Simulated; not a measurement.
Input file for the program: R-RI-MP2/aug-cc-pV(T+d)Z on Si2H6 (SMILES [SiH3][SiH3]) with ghost functions, monomers drawn apart or pushed together. Files ending in .json are basis or fitting sets from the Basis Set Exchange.

Input:
```yaml
crystal:
  periodic: [false, false, false]
  atoms:
    - {symbol: Si, position_ang: [-0.92021567, -1.50815745, 4.08734063]}
    - {symbol: Si, position_ang: [-0.90841479, 0.74739957, 4.74084361]}
    - {symbol: H, position_ang: [0.45279702, -1.99188752, 3.79651517]}
    - {symbol: H, position_ang: [-1.74829169, -1.71234608, 2.87227210]}
    - {symbol: H, position_ang: [-1.47894358, -2.37750078, 5.15509128]}
    - {symbol: H, position_ang: [0.47286225, 1.27973676, 4.76832959]}
    - {symbol: H, position_ang: [-1.47349266, 0.87595459, 6.10985638]}
    - {symbol: H, position_ang: [-1.74069622, 1.56375737, 3.82818176]}
basis:
  gaussian:
    orbitals: aug-cc-pV_T+d_Z.json
    fitting: {mean_field: def2-universal-JKFIT, correlation: aug-cc-pVTZ-RIFIT.json}
    ghost_atoms:
      - {symbol: O, position_ang: [0.76908816, 0.68805834, 0.74716409]}
      - {symbol: H, position_ang: [1.57405291, 0.16663466, 0.65640225]}
      - {symbol: H, position_ang: [0.17031394, 0.35819565, 0.06837880]}
magnetization: {spin_polarized: false}
correlation: {method: mp2, electrons: outside_noble_gas}
scf: {lower_state_search: off}
```

Output:

```
Functional definition: HF
[...]
these checks for a lower state are left out or cut short: stability, starts, cluster_reference, orbital_swaps, neighbouring_geometries, increment
integrals: 0.43 GiB planned
477 factors; integrals over basis functions are off by at most 1.1e0 eV
mean field: 0.67 GiB planned
mean field evaluation 1: about -15818.7830 eV, gradient 1.4e1 eV
mean field evaluation 2: about -15819.8780 eV, gradient 4.2e0 eV
mean field evaluation 4: about -15820.0153 eV, gradient 1.5e-1 eV
mean field -15820.01543224 eV, -581.3748439431 hartree, gradient 3.0e-6 eV, S^2 0.000000; 0 other end points of the search recorded, 0 dependent functions left out
10 core orbitals not correlated
768 factors; their error is unknown
reference -15820.01543224 eV, -581.3748439431 hartree; 7, 7 occupied and 323, 323 virtual orbitals, 768 factors
second order -7.32032216 eV of doubles, -0.00000000 eV of singles
Total energy: -15827.33575440 eV, -581.6438608206 hartree
Checks for a lower state left out: stability, starts, cluster_reference, orbital_swaps, neighbouring_geometries, increment
```

Self-consistency was reached.

Cost: about 3 core-seconds (a rough figure).
